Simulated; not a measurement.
Solid bromine was calculated with dielectric-dependent PBE hybrid (PAW).

Run with plane-wave cutoff 460 eV, 8×8×4 k mesh (along the axes of the cell as run), Fermi–Dirac smearing 0.01 eV, exact-exchange fraction 0.179 as found, scalar-relativistic PAW data made under PBE.

Cell (measured lattice, atoms relaxed with PBEsol):

```cif
data_Br4
_chemical_formula_sum 'Br4'
_space_group_name_H-M_alt 'P 1'
_space_group_IT_number 1
_cell_length_a 4.10070
_cell_length_b 4.10070
_cell_length_c 8.70020
_cell_angle_alpha 90.000
_cell_angle_beta 90.000
_cell_angle_gamma 110.607
loop_
_space_group_symop_operation_xyz
  'x, y, z'
loop_
_atom_site_label
_atom_site_type_symbol
_atom_site_fract_x
_atom_site_fract_y
_atom_site_fract_z
_atom_site_occupancy
Br1 Br 0.87480 0.87480 0.88275 1
Br2 Br 0.62520 0.62520 0.38275 1
Br3 Br 0.37480 0.37480 0.61725 1
Br4 Br 0.12520 0.12520 0.11725 1
```

Task: Predict the band gap and smallest direct gap on the k points sampled.

Result: 
- band gap = 2.97 eV (on the SCF k mesh) (indirect)
- smallest direct gap on the k points sampled = 3.05 eV

Note: cell and atoms aren't relaxed at this level (largest force component 0.43 eV/Å, pressure -0.3 GPa).

Spin–orbit coupling is not included.

Computed values are for the static lattice.

The result took around 12 core-minutes (rough).
